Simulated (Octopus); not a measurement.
# SVWN5 (scalar, in the pseudopotentials, sg15 potentials, pseudopotentials sg15, grid spacing 0.150022 angstrom) run of C2H3FO (acetyl fluoride), part 2 of 2

Octopus 16.4. The steps go on from the part before.

### Step 3. The triplet at the same level

File geometry.xyz:

```xyz
7

C      0.485310     0.015049     0.443641
C     -0.694890    -0.034351    -0.460579
O     -1.835410    -0.165691    -0.191769
F     -0.310690     0.097629    -1.749399
H      0.165320    -0.091901     1.476661
H      1.180650    -0.783141     0.176831
H      1.009710     0.962409     0.304611
```

Launch:

```bash
$ OMP_NUM_THREADS=1 octopus > gs.log
```

Output:

```text
Version                : 16.4
************************** Calculation Mode **************************
Input: [CalculationMode = gs]
Input: [SpinComponents = polarized]
******************************* Space ********************************
Octopus will run in 3 dimension(s).
Octopus will treat the system as periodic in 0 dimension(s).
Input: [AllElectronType = no]
Input: [PseudopotentialSet = sg15]
Reading Coordinates from geometry.xyz
****************************** Species *******************************
  Species 'C'
    type             : pseudopotential
    file format      : UPF2
    valence charge   : 4.0
    atomic number    :   6
    form on file     : kleinman-bylander
    lmax             : 1
    llocal           : -1
    projectors per l : 2
    total projectors : 4
    application form : kleinman-bylander
    orbitals         :  0
    bound orbitals   :  0
  Species 'O'
    type             : pseudopotential
    file format      : UPF2
    valence charge   : 6.0
    atomic number    :   8
    form on file     : kleinman-bylander
    lmax             : 1
    llocal           : -1
    projectors per l : 2
    total projectors : 4
    application form : kleinman-bylander
    orbitals         :  0
    bound orbitals   :  0
  Species 'F'
    type             : pseudopotential
    file format      : UPF2
    valence charge   : 7.0
    atomic number    :   9
    form on file     : kleinman-bylander
    lmax             : 1
    llocal           : -1
    projectors per l : 2
    total projectors : 4
    application form : kleinman-bylander
    orbitals         :  0
    bound orbitals   :  0
  Species 'H'
    type             : pseudopotential
    file format      : UPF2
    valence charge   : 1.0
    atomic number    :   1
    form on file     : kleinman-bylander
    lmax             : 0
    llocal           : -1
    projectors per l : 2
    total projectors : 2
    application form : kleinman-bylander
    orbitals         :  0
    bound orbitals   :  0
***************************** Symmetries *****************************
Symmetry elements : (sigma)
Symmetry group    : Cs
Input: [CurvMethod = curv_affine]
Input: [DerivativesStencil = stencil_star]
Input: [SymmetrizeDensity = no]
******************************* States *******************************
Total electronic charge  =       24.000
Number of states         =       13
States block-size        =        4
************************** Parallelization ***************************
Info: Octopus will run in *serial*
******************************** Grid ********************************
Simulation Box:
  Type = minimum
  Radius  [A] =   5.000
Main mesh:
  Spacing [A] = ( 0.150, 0.150, 0.150)    volume/point [A^3] =      0.00338
  # inner mesh =     289122
  # total mesh =     369009
  Grid Cutoff [eV] =  1670.760704    Grid Cutoff [Ry] =   122.798658
Input: [StatesPack = yes]
** Warning:
**   The XCFunctional that you selected does not match the one used
**   to generate the pseudopotentials.
Input: [StatesOrthogonalization = cholesky_serial]
**************************** Theory Level ****************************
Input: [TheoryLevel = kohn_sham]
Exchange-correlation:
  Exchange
    Slater exchange (LDA)
  Correlation
    Vosko, Wilk & Nusair (VWN5) (LDA)
****************************** Hartree *******************************
Input: [DressedOrbitals = no]
The chosen Poisson solver is 'interpolating scaling functions'
Input: [FilterPotentials = filter_TS]
Info: Pseudopotential for C
  Radii for localized parts:
    local part     =  1.2 A
    non-local part =  1.1 A
    orbitals       =  0.0 A
Info: Pseudopotential for O
  Radii for localized parts:
    local part     =  1.2 A
    non-local part =  1.0 A
    orbitals       =  0.0 A
Info: Pseudopotential for F
  Radii for localized parts:
    local part     =  1.2 A
    non-local part =  1.1 A
    orbitals       =  0.0 A
Info: Pseudopotential for H
  Radii for localized parts:
    local part     =  1.0 A
    non-local part =  0.9 A
    orbitals       =  0.0 A
Input: [RelativisticCorrection = non_relativistic]
Input: [DFTULevel = dft_u_none]
Input: [MagneticConstrain = 0]
****************** Approximate memory requirements *******************
Mesh
  global  :       2.8 MiB
  local   :      11.3 MiB
  total   :      14.1 MiB
States
  real    :      73.2 MiB (par_kpoints + par_states + par_domains)
  complex :     146.4 MiB (par_kpoints + par_states + par_domains)
Info: Generating external potential
      done.
Input: [InteractionTiming = timing_exact]
Info: Octopus initialization completed.
Info: Starting calculation mode.
Info: Allocating ground state wave-functions
      Block       1 contains       4 states:       1 -       4
      Block       2 contains       4 states:       5 -       8
      Block       3 contains       4 states:       9 -      12
      Block       4 contains       1 states:      13 -      13
Info: Ground-state allocation done.
Info: Could not find 'restart/gs' directory for restart.
Info: No restart information will be read.
** Warning:
**   Unable to read wavefunctions.
**   Starting from scratch!
**************************** Eigensolver *****************************
Input: [Eigensolver = cg]
Input: [Preconditioner = pre_filter]
Input: [PreconditionerFilterFactor = 0.5000]
Input: [SubspaceDiagonalization = standard]
Input: [MixField = potential] (what to mix during SCF cycles)
Input: [MixingScheme = broyden]
Info: Mixing uses    4 steps and restarts after   20 steps.
Input: [LCAOStart = lcao_states]
Input: [LCAOScaleFactor = 1.000]
Input: [LCAOMaximumOrbitalRadius = 10.58 A]
** Warning:
**   The are no atomic orbitals available, cannot do LCAO.
Input: [GuessMagnetDensity = ferromagnetic]
Info: Unnormalized total charge =     24.339961
Info: Renormalized total charge =     24.000000
Total Magnetic Moment:
 mz =   0.000000
Local Magnetic Moments (sphere radius [A] =   0.543):
 Ion                    mz
   1         C       0.000000
   2         C       0.000000
   3         O       0.000000
   4         F       0.000000
   5         H       0.000000
   6         H       0.000000
   7         H       0.000000
Info: Setting up Hamiltonian.
Orthogonalizing wavefunctions.
Info: Ground-state restart information will be written to 'restart/gs'.
Info: SCF using real wavefunctions.
Info: Starting SCF iteration.
*********************** SCF CYCLE ITER #    1 ************************
 etot  =  3.24483097E+03 abs_ev   =  2.96E+04 rel_ev   =  1.32E+01
 ediff =        1.19E+02 abs_dens =  4.30E+01 rel_dens =  1.79E+00
Converged eigenvectors: 0
#  State  Spin  Eigenvalue [eV]  Occupation    Error
      1    dn        6.926430    1.000000   ( 2.7E+00)
      1    up        6.980334    1.000000   ( 2.8E+00)
      2    up       93.898551    1.000000   ( 4.9E+00)
      2    dn       94.752896    1.000000   ( 4.9E+00)
      3    dn       97.276129    1.000000   ( 5.3E+00)
      3    up       98.740345    1.000000   ( 5.2E+00)
      4    dn       98.964371    1.000000   ( 5.2E+00)
      4    up       99.647372    1.000000   ( 5.2E+00)
  [output of 5 eigenvalues skipped: maximum error = 5.2E+00]
      8    up      102.260835    1.000000   ( 5.2E+00)
      7    dn      102.889982    1.000000   ( 5.2E+00)
      8    dn      103.164016    1.000000   ( 5.2E+00)
      9    up      103.824898    1.000000   ( 5.2E+00)
     10    up      103.948698    1.000000   ( 5.2E+00)
      9    dn      104.129283    1.000000   ( 5.2E+00)
     10    dn      104.891120    1.000000   ( 5.2E+00)
     11    up      105.152353    1.000000   ( 5.2E+00)
     11    dn      105.354538    1.000000   ( 5.2E+00)
     12    dn      106.710647    0.000000   ( 5.2E+00)
     12    up      106.743732    1.000000   ( 5.2E+00)
     13    up      107.027436    1.000000   ( 5.2E+00)
     13    dn      107.445804    0.000000   ( 5.2E+00)
                                                                     ^
Total Magnetic Moment:
 mz =   2.000000
Local Magnetic Moments (sphere radius [A] =   0.543):
 Ion                    mz
   1         C      -0.000757
   2         C      -0.002509
   3         O       0.013512
   4         F      -0.002980
   5         H      -0.002822
   6         H       0.005183
   7         H       0.001123
*********************** SCF CYCLE ITER #    2 ************************
 etot  = -3.22986275E+03 abs_ev   =  3.77E+03 rel_ev   =  2.48E+00
 ediff =        2.38E+02 abs_dens =  4.48E+01 rel_dens =  1.87E+00
Converged eigenvectors: 0
#  State  Spin  Eigenvalue [eV]  Occupation    Error
      1    up      -92.447817    1.000000   ( 6.7E-01)
      1    dn      -92.413472    1.000000   ( 5.3E-01)
      2    up      -84.674834    1.000000   ( 7.2E-01)
      2    dn      -83.654975    1.000000   ( 7.7E-01)
      3    dn      -70.569499    1.000000   ( 9.0E-01)
      3    up      -69.931828    1.000000   ( 9.3E-01)
      4    dn      -68.289480    1.000000   ( 9.0E-01)
      4    up      -67.452396    1.000000   ( 8.7E-01)
  [output of 6 eigenvalues skipped: maximum error = 9.3E-01]
      8    up      -59.837730    1.000000   ( 9.1E-01)
      9    up      -59.123634    1.000000   ( 9.0E-01)
      8    dn      -56.937928    1.000000   ( 9.7E-01)
      9    dn      -53.705234    1.000000   ( 9.9E-01)
     10    up      -50.143403    1.000000   ( 9.6E-01)
     10    dn      -49.335261    1.000000   ( 9.9E-01)
     11    up      -47.682747    1.000000   ( 9.9E-01)
     11    dn      -47.598870    1.000000   ( 9.3E-01)
     12    up      -45.171872    1.000000   ( 9.5E-01)
     12    dn      -44.730621    0.000000   ( 9.0E-01)
     13    dn      -41.353724    0.000000   ( 9.8E-01)
     13    up      -38.541052    1.000000   ( 9.7E-01)
                                                                     ^
Total Magnetic Moment:
 mz =   2.000000
Local Magnetic Moments (sphere radius [A] =   0.543):
 Ion                    mz
   1         C       0.164259
   2         C       0.223517
   3         O       0.594219
   4         F       0.075233
   5         H       0.005169
   6         H      -0.013518
   7         H       0.132878
[eigenvalue tables of the cycles between left out]
*********************** SCF CYCLE ITER #    3 ************************
 etot  = -2.60552814E+03 abs_ev   =  3.40E+02 rel_ev   =  2.88E-01
 ediff =        2.29E+01 abs_dens =  6.73E+00 rel_dens =  2.80E-01
*********************** SCF CYCLE ITER #    4 ************************
 etot  = -2.33740474E+03 abs_ev   =  2.01E+02 rel_ev   =  2.06E-01
 ediff =        9.85E+00 abs_dens =  1.98E+00 rel_dens =  8.27E-02
*********************** SCF CYCLE ITER #    5 ************************
 etot  = -2.00571564E+03 abs_ev   =  2.09E+02 rel_ev   =  2.72E-01
 ediff =        1.22E+01 abs_dens =  2.93E+00 rel_dens =  1.22E-01
*********************** SCF CYCLE ITER #    6 ************************
 etot  = -1.91700774E+03 abs_ev   =  6.26E+01 rel_ev   =  8.88E-02
 ediff =        3.26E+00 abs_dens =  6.11E-01 rel_dens =  2.55E-02
*********************** SCF CYCLE ITER #    7 ************************
 etot  = -1.45361774E+03 abs_ev   =  3.42E+02 rel_ev   =  9.43E-01
 ediff =        1.70E+01 abs_dens =  3.45E+00 rel_dens =  1.44E-01
*********************** SCF CYCLE ITER #    8 ************************
 etot  = -1.42802754E+03 abs_ev   =  4.18E+00 rel_ev   =  1.17E-02
 ediff =        9.40E-01 abs_dens =  1.23E+00 rel_dens =  5.14E-02
*********************** SCF CYCLE ITER #    9 ************************
 etot  = -1.42633117E+03 abs_ev   =  4.02E-01 rel_ev   =  1.12E-03
 ediff =        6.23E-02 abs_dens =  4.27E-01 rel_dens =  1.78E-02
*********************** SCF CYCLE ITER #   10 ************************
 etot  = -1.43208709E+03 abs_ev   =  1.05E+00 rel_ev   =  2.91E-03
 ediff =        2.12E-01 abs_dens =  1.92E-01 rel_dens =  7.99E-03
*********************** SCF CYCLE ITER #   11 ************************
 etot  = -1.43275656E+03 abs_ev   =  2.23E+00 rel_ev   =  6.24E-03
 ediff =        2.46E-02 abs_dens =  1.18E-01 rel_dens =  4.93E-03
*********************** SCF CYCLE ITER #   12 ************************
 etot  = -1.43121078E+03 abs_ev   =  1.91E+00 rel_ev   =  5.37E-03
 ediff =        5.68E-02 abs_dens =  4.44E-02 rel_dens =  1.85E-03
*********************** SCF CYCLE ITER #   13 ************************
 etot  = -1.43032137E+03 abs_ev   =  4.19E-01 rel_ev   =  1.18E-03
 ediff =        3.27E-02 abs_dens =  1.72E-02 rel_dens =  7.16E-04
*********************** SCF CYCLE ITER #   14 ************************
 etot  = -1.43063815E+03 abs_ev   =  5.39E-01 rel_ev   =  1.51E-03
 ediff =        1.16E-02 abs_dens =  1.46E-02 rel_dens =  6.07E-04
*********************** SCF CYCLE ITER #   15 ************************
 etot  = -1.43086697E+03 abs_ev   =  4.17E-01 rel_ev   =  1.17E-03
 ediff =        8.41E-03 abs_dens =  1.05E-02 rel_dens =  4.35E-04
*********************** SCF CYCLE ITER #   16 ************************
 etot  = -1.43100067E+03 abs_ev   =  7.60E-02 rel_ev   =  2.13E-04
 ediff =        4.91E-03 abs_dens =  3.52E-03 rel_dens =  1.47E-04
*********************** SCF CYCLE ITER #   17 ************************
 etot  = -1.43101446E+03 abs_ev   =  5.28E-03 rel_ev   =  1.48E-05
 ediff =        5.07E-04 abs_dens =  1.05E-03 rel_dens =  4.37E-05
*********************** SCF CYCLE ITER #   18 ************************
 etot  = -1.43100871E+03 abs_ev   =  1.42E-02 rel_ev   =  3.97E-05
 ediff =        2.11E-04 abs_dens =  1.22E-03 rel_dens =  5.07E-05
*********************** SCF CYCLE ITER #   19 ************************
 etot  = -1.43100361E+03 abs_ev   =  1.59E-03 rel_ev   =  4.46E-06
 ediff =        1.87E-04 abs_dens =  5.10E-04 rel_dens =  2.12E-05
*********************** SCF CYCLE ITER #   20 ************************
 etot  = -1.43100532E+03 abs_ev   =  3.79E-03 rel_ev   =  1.06E-05
 ediff =        6.27E-05 abs_dens =  2.33E-04 rel_dens =  9.71E-06
*********************** SCF CYCLE ITER #   21 ************************
 etot  = -1.43100439E+03 abs_ev   =  2.36E-04 rel_ev   =  6.63E-07
 ediff =        3.43E-05 abs_dens =  1.34E-04 rel_dens =  5.57E-06
*********************** SCF CYCLE ITER #   22 ************************
 etot  = -1.43100559E+03 abs_ev   =  9.59E-04 rel_ev   =  2.69E-06
 ediff =        4.42E-05 abs_dens =  4.41E-05 rel_dens =  1.84E-06
*********************** SCF CYCLE ITER #   23 ************************
 etot  = -1.43100633E+03 abs_ev   =  6.12E-04 rel_ev   =  1.71E-06
 ediff =        2.74E-05 abs_dens =  1.77E-05 rel_dens =  7.39E-07
*********************** SCF CYCLE ITER #   24 ************************
 etot  = -1.43100842E+03 abs_ev   =  1.69E-03 rel_ev   =  4.73E-06
 ediff =        7.65E-05 abs_dens =  3.20E-05 rel_dens =  1.33E-06
*********************** SCF CYCLE ITER #   25 ************************
 etot  = -1.43100770E+03 abs_ev   =  6.14E-04 rel_ev   =  1.72E-06
 ediff =        2.64E-05 abs_dens =  1.92E-05 rel_dens =  8.02E-07
Converged eigenvectors: 0
#  State  Spin  Eigenvalue [eV]  Occupation    Error
      1    up      -31.600897    1.000000   ( 2.2E-06)
      1    dn      -31.171682    1.000000   ( 5.3E-07)
      2    up      -28.776963    1.000000   ( 1.7E-06)
      2    dn      -27.483206    1.000000   ( 2.5E-06)
      3    up      -19.402119    1.000000   ( 2.0E-06)
      3    dn      -18.931767    1.000000   ( 2.6E-06)
      4    up      -15.499327    1.000000   ( 4.4E-07)
      4    dn      -14.910437    1.000000   ( 4.9E-07)
  [output of 6 eigenvalues skipped: maximum error = 7.3E-07]
      8    up      -11.008006    1.000000   ( 8.0E-07)
      8    dn      -10.707756    1.000000   ( 6.2E-07)
      9    up      -10.393993    1.000000   ( 2.7E-07)
      9    dn      -10.133833    1.000000   ( 2.2E-06)
     10    up      -10.084215    1.000000   ( 5.6E-07)
     11    up       -9.729372    1.000000   ( 6.0E-07)
     12    up       -9.559434    1.000000   ( 1.9E-06)
     10    dn       -9.388550    1.000000   ( 1.5E-06)
     11    dn       -9.165393    1.000000   ( 9.1E-07)
     12    dn       -7.830884    0.000000   ( 2.2E-06)
     13    up       -2.084585    1.000000   ( 7.6E-07)
     13    dn       -0.609583    0.000000   ( 1.3E-05)
                                                                  ^
Total Magnetic Moment:
 mz =   2.000000
Local Magnetic Moments (sphere radius [A] =   0.543):
 Ion                    mz
   1         C       0.031796
   2         C       0.199345
   3         O       0.507486
   4         F       0.103287
   5         H      -0.000934
   6         H       0.029251
   7         H       0.029020
*********************** SCF CYCLE ITER #   26 ************************
 etot  = -1.43100754E+03 abs_ev   =  1.15E-04 rel_ev   =  3.22E-07
 ediff =        5.94E-06 abs_dens =  7.52E-06 rel_dens =  3.13E-07
Converged eigenvectors: 0
#  State  Spin  Eigenvalue [eV]  Occupation    Error
      1    up      -31.600894    1.000000   ( 6.0E-07)
      1    dn      -31.171679    1.000000   ( 3.6E-07)
      2    up      -28.776957    1.000000   ( 4.9E-07)
      2    dn      -27.483202    1.000000   ( 3.6E-07)
      3    up      -19.402116    1.000000   ( 8.9E-07)
      3    dn      -18.931758    1.000000   ( 7.3E-07)
      4    up      -15.499323    1.000000   ( 1.7E-07)
      4    dn      -14.910433    1.000000   ( 1.4E-07)
  [output of 6 eigenvalues skipped: maximum error = 1.5E-07]
      8    up      -11.008002    1.000000   ( 1.1E-07)
      8    dn      -10.707749    1.000000   ( 2.6E-07)
      9    up      -10.393990    1.000000   ( 1.0E-07)
      9    dn      -10.133827    1.000000   ( 1.2E-06)
     10    up      -10.084210    1.000000   ( 3.3E-07)
     11    up       -9.729366    1.000000   ( 2.1E-07)
     12    up       -9.559429    1.000000   ( 3.0E-07)
     10    dn       -9.388546    1.000000   ( 8.7E-07)
     11    dn       -9.165389    1.000000   ( 5.5E-07)
     12    dn       -7.830881    0.000000   ( 4.9E-07)
     13    up       -2.084581    1.000000   ( 6.1E-07)
     13    dn       -0.609576    0.000000   ( 8.1E-06)
                                                                  ^
Total Magnetic Moment:
 mz =   2.000000
Local Magnetic Moments (sphere radius [A] =   0.543):
 Ion                    mz
   1         C       0.031796
   2         C       0.199345
   3         O       0.507486
   4         F       0.103287
   5         H      -0.000934
   6         H       0.029251
   7         H       0.029020
Info: SCF converged in   26 iterations
** Warning:
**   Some of the states are not fully converged!
Info: Number of matrix-vector products:      12024
Octopus emitted 4 warnings.
```

Run time: 3.1 min. Hardware: 1 thread of Arm Neoverse V2, shared host; peak memory 0.34 GiB.

### Step 4. Results

The summary covers parts 1 to 2.

Level: SVWN5 (scalar, in the pseudopotentials, sg15 potentials, pseudopotentials sg15, grid spacing 0.150022 angstrom).

| quantity | value |
| --- | --- |
| singlet: total energy | -52.79810 Eh |
| singlet: dipole moment | 2.94 D |
| singlet: HOMO energy | -7.47 eV |
| triplet: total energy | -52.58856 Eh |
| triplet: dipole moment | 1.79 D |
| triplet: HOMO energy (highest over α and β) | -2.08 eV |
| triplet: largest force on an atom | 10.134 eV/Å |
| vertical energy of the triplet above the singlet | 5.702 eV |

**Reading.** At this shape the triplet lies 5.70 eV (131 kcal/mol) above the singlet.
